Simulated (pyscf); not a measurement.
**Concerted two-bond exchange: H₃C–CH₂–Al(CH₃)–CH₃ (SMILES C[CH2][Al]([CH3])[CH3]) -> H₃C–CH₂–AlH–CH₂–CH₃ (SMILES C[CH2][AlH][CH2]C)**

Gas phase, singlet surface, charge 0. Bonds broken: C1–H7, Al2–C3. Bonds formed: C1–C3, Al2–H7. Optimised with ωB97X-D3(BJ)/def2-SVP in PySCF.

Transition state (Å):

```xyz
16

C     -0.6019    -1.6847     0.3508
Al    -1.4437     0.1266     0.3578
C     -1.5450     0.1691     2.3798
H      0.4460     0.3158    -2.1643
H      0.3537    -2.1195     0.0006
H     -1.1935    -2.4661     0.8611
H     -2.7992    -0.4889    -0.3166
H     -2.0789    -0.6793     2.8348
H     -2.1227     1.0846     2.6029
H     -0.5609     0.2754     2.8630
C     -0.4686     1.5568    -0.5950
C     -0.1711     1.2271    -2.0669
H      0.4758     1.7745    -0.0604
H     -1.0483     2.4975    -0.5383
H      0.3713     2.0349    -2.5893
H     -1.0988     1.0411    -2.6350
```

One imaginary mode, 491i cm⁻¹; descent along it reached the two sides named.

| bond | change | reactant side (Å) | saddle | product side |
|---|---|---|---|---|
| C1–H7 | breaks | 1.106 | 2.589 | 3.1 |
| Al2–C3 | breaks | 1.963 | 2.025 | 2.9 |
| C1–C3 | forms | 3.4 | 2.9 | 1.542 |
| Al2–H7 | forms | 2.562 | 1.634 | 1.598 |

Electronic energies relative to the reactant's lowest minimum found (kJ/mol):

```csv
level,barrier,reaction energy,reverse barrier
ωB97X-D3(BJ)/def2-TZVP,378.2,+61.0,317.2
PBE/def2-TZVP,349.9,+61.5,288.4
r²SCAN/def2-TZVP,358.3,+65.4,292.9
B3LYP-D3(BJ)/def2-TZVP,353.4,+60.0,293.3
PBE0-D3(BJ)/def2-TZVP,374.4,+60.0,314.4
M06-2X/def2-TZVP,381.4,+66.1,315.2
ωB97M-D3(BJ)/def2-TZVP,376.3,+61.5,314.8
HF/def2-TZVP,350.3,+52.2,298.0
```

With ωB97M-D3(BJ)/def2-TZVP energies and thermal terms (ideal gas, 1 atm, RRHO with modes under 100 cm⁻¹ raised to 100, one conformer, R ln 2 for chiral ones without a mode under 150 cm⁻¹), in kJ/mol:

```tsv
T (K)	ΔH‡	ΔG‡	ΔH	ΔG
298	359.0	362.6	+60.4	+65.3
600	358.9	366.3	+58.3	+71.3
900	358.6	370.1	+57.8	+78.0
1200	357.8	374.0	+57.9	+84.7
```

This saddle turned up in a search for another step; its sides and bond changes are read from the two ends of the descent. The same reactants have a lower exit, to H₃C–AlH–CH₃ + H₂C=CH₂ (barrier +142.6 kJ/mol at ωB97M-D3(BJ)/def2-TZVP, against +376.3 kJ/mol here). One saddle was located; it need not be the lowest between these sides.
